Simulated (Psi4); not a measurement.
**[C4H2]+ (SMILES C#C[C]=[CH+]): UM06-L/aug-cc-pVDZ (sweep point 1)**

Aim: the vertical ionisation energy of [C4H2]+ at UM06-L/aug-cc-pVDZ (sweep point 1), from 2 runs. 

Program for the calculation: Psi4 1.11.

**1. The molecule**

[C4H2]+: 6 atoms, total charge +1, spin state doublet. As SMILES, `C#C[C]=[CH+]`. The coordinates come from a GFN2-xTB relaxation.

Bond lengths: C1–C2 1.231 Å, C2–C3 1.334 Å, C3–C4 1.231 Å, C1–H5 1.065 Å, C4–H6 1.065 Å. Angles: C1–C2–C3 175.2°, C2–C3–C4 174.4°, C2–C1–H5 177.4°, C3–C4–H6 178.1°.

**2. The energy at UM06-L/aug-cc-pVDZ (sweep point 1)**

input.inp

```
memory 1.6 GB

molecule mol {
  1 2
  C      1.819810    -0.389410    -0.346970
  C      0.639370    -0.067610    -0.212330
  C     -0.643770     0.212280     0.021650
  C     -1.821170     0.395140     0.330330
  H      2.840800    -0.682740    -0.418180
  H     -2.835040     0.532340     0.625480
  symmetry c1
}

set {
  reference            uks
  puream               true
  scf_type             pk
  dft_radial_points    99
  dft_spherical_points 590
  maxiter              150
}

energy('m06-l/aug-cc-pVDZ')
```

The run is started by

```console
$ psi4 -n 1 input.inp input.out
```

input.out:

```text
[...]
  Running in c1 symmetry.
[...]
  Nuclear repulsion =   77.020939584956309
[...]
  Multiplicity = 2
[...]
  Nalpha       = 13
  Nbeta        = 12
[...]
    Number of basis functions: 110
[...]
   @UKS iter   1:  -152.95939982476659   -3.47958e-01   4.50429e-03 ADIIS/DIIS
[...]
   @UKS iter  11:  -153.11661870820066   -3.34891e-08   4.02257e-07 DIIS
[...]
   @S^2 Observed:                7.636364599E-01
[...]
    Orbital Energies [Eh]
    ---------------------
    Alpha Occupied:
       1A    -10.380025     2A    -10.380020     3A    -10.373836
       4A    -10.373119     5A     -1.051673     6A     -0.993846
       7A     -0.876705     8A     -0.755231     9A     -0.733752
      10A     -0.610569    11A     -0.594566    12A     -0.528104
      13A     -0.507009
    Alpha Virtual:
      14A     -0.334935    15A     -0.317357    16A     -0.167703
      17A     -0.140625    18A     -0.139166    19A     -0.137977
      20A     -0.132958    21A     -0.094430    22A     -0.091554
      23A     -0.086817    24A     -0.061640    25A     -0.048811
[...]
  @UKS Final Energy:  -153.11661870820066
   => Energetics <=
    Nuclear Repulsion Energy =             77.0209395849563094
    One-Electron Energy =                -350.2073504346545860
    Two-Electron Energy =                 142.0382790631459784
    DFT Exchange-Correlation Energy =     -21.9684869216483527
    Empirical Dispersion Energy =           0.0000000000000000
    VV10 Nonlocal Energy =                  0.0000000000000000
    Total Energy =                       -153.1166187082006616
[...]
 Multipole Moments:
 ------------------------------------------------------------------------------------
     Multipole            Electronic (a.u.)      Nuclear  (a.u.)        Total (a.u.)
 ------------------------------------------------------------------------------------
 L = 1.  Multiply by 2.5417464519 to convert [e a0] to [Debye]
 Dipole X            :         -0.0049284            0.0077733            0.0028449
 Dipole Y            :          0.1317016           -0.2029699           -0.0712682
 Dipole Z            :         -0.1803035            0.2797673            0.0994638
 Magnitude           :                                                    0.1223940
[...]
```

Run time: 61 s. Hardware: 1 thread of Intel Xeon Platinum 8375C at 2.90GHz (Ice Lake), shared host; peak memory 0.55 GiB.

**3. Singlet [C4H2]2+**

input.inp

```
memory 1600 mb

molecule {
  2 1
  C      1.819810    -0.389410    -0.346970
  C      0.639370    -0.067610    -0.212330
  C     -0.643770     0.212280     0.021650
  C     -1.821170     0.395140     0.330330
  H      2.840800    -0.682740    -0.418180
  H     -2.835040     0.532340     0.625480
  symmetry c1
}

set basis aug-cc-pVDZ
set puream true
set scf_type pk
set dft_radial_points 99
set dft_spherical_points 590

E, wfn = energy("m06-l", return_wfn=True)
```

The run is started by

```console
$ psi4 -i input.inp -o input.out -n 1
```

input.out:

```text
[...]
  Running in c1 symmetry.
[...]
  Nuclear repulsion =   77.020939584956309
[...]
  Multiplicity = 1
[...]
  Nalpha       = 12
  Nbeta        = 12
[...]
    Number of basis functions: 110
[...]
   @RKS iter   1:  -152.40564703248387    2.05795e-01   2.94903e-03 DIIS/ADIIS
[...]
   @RKS iter  10:  -152.46551615911338   -1.75107e-08   2.29484e-07 DIIS
[...]
    Orbital Energies [Eh]
    ---------------------
    Doubly Occupied:
       1A    -10.686579     2A    -10.686530     3A    -10.665110
       4A    -10.664397     5A     -1.332193     6A     -1.277978
       7A     -1.150238     8A     -1.009184     9A     -0.995461
      10A     -0.866272    11A     -0.862065    12A     -0.773050
[...]
  @RKS Final Energy:  -152.46551615911338
   => Energetics <=
    Nuclear Repulsion Energy =             77.0209395849563094
    One-Electron Energy =                -342.8470961524838003
    Two-Electron Energy =                 134.9869364636174396
    DFT Exchange-Correlation Energy =     -21.6262960552033228
    Empirical Dispersion Energy =           0.0000000000000000
    VV10 Nonlocal Energy =                  0.0000000000000000
    Total Energy =                       -152.4655161591133776
[...]
 Multipole Moments:
 ------------------------------------------------------------------------------------
     Multipole            Electronic (a.u.)      Nuclear  (a.u.)        Total (a.u.)
 ------------------------------------------------------------------------------------
 L = 1.  Multiply by 2.5417464519 to convert [e a0] to [Debye]
 Dipole X            :         -0.0044777            0.0077733            0.0032957
 Dipole Y            :          0.1221151           -0.2029699           -0.0808548
 Dipole Z            :         -0.1688787            0.2797673            0.1108886
 Magnitude           :                                                    0.1372758
[...]
```

Run time: 40 s. Hardware: 1 thread of Intel Xeon Platinum 8375C at 2.90GHz (Ice Lake), shared host; peak memory 0.55 GiB.

**4. Outcome**

Level: UM06-L/aug-cc-pVDZ (sweep point 1).

```
                                            quantity          value
                       doublet [C4H2]+: total energy  -153.11662 Eh
 doublet [C4H2]+: HOMO energy (highest over α and β)      -13.46 eV
  doublet [C4H2]+: LUMO energy (lowest over α and β)      -12.77 eV
                               doublet [C4H2]+: ⟨S²⟩          0.764
                      singlet [C4H2]2+: total energy  -152.46552 Eh
                       singlet [C4H2]2+: HOMO energy      -21.04 eV
                       singlet [C4H2]2+: LUMO energy      -20.97 eV
                     singlet [C4H2]2+: HOMO–LUMO gap        0.06 eV
vertical ionisation energy (to the singlet dication)      17.717 eV
```

**Reading.** The vertical ionisation energy comes to 17.72 eV (409 kcal/mol). Only the singlet of the ionised species was computed; a triplet could lie lower.
